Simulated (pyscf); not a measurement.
**Routes from H₂B–OH + water (H₂O)**

Candidate steps break at most two bonds and form at most two. Each was searched with GFN2-xTB (tblite) first. Single points on ωB97X-D3(BJ)/def2-SVP structures (PySCF, gas phase). MP2 and CC: frozen core, UHF for open shells. ΔMP2 is the change of the MP2 total energy from the triple- to the quadruple-zeta basis. Energies: CCSD(T)/def2-TZVPP + ΔMP2(QZVPP), kJ/mol, from the separated reactants, singlet surface; ΔG‡ with ideal gas, 1 atm, RRHO with modes under 100 cm⁻¹ raised to 100, one conformer, R ln 2 for chiral ones without a mode under 150 cm⁻¹.

| products | type | ΔE‡ | ΔE | ΔG‡ 298 K | ΔG‡ 900 K | ν‡ (cm⁻¹) |
|---|---|---|---|---|---|---|
| H₂B–OH + H₂O | four-centre exchange (B–O, H–O broken, B–O, H–O formed) | 52.4 | 0.0 | 97.0 | 193.4 | 1252i |
| H₂B–OH + H₂O | four-centre exchange (B–H, H–O broken, B–H, H–O formed) | 358.1 | 0.0 | 383.0 | 460.3 | 2898i |

Both steps listed only exchange like atoms and give back the reactants. Loss of H₂, which gives HB(OH)₂, is not listed either: its saddle lies between these two in ωB97X-D3(BJ)/def2-SVP energy. Plain bond fissions and candidates not yet searched are also left out, and one of them may be faster. Each barrier is that of the saddle found; lower ones may exist. The CCSD(T) − MP2 part came from the unnamed code, without density fitting, on the same reference.
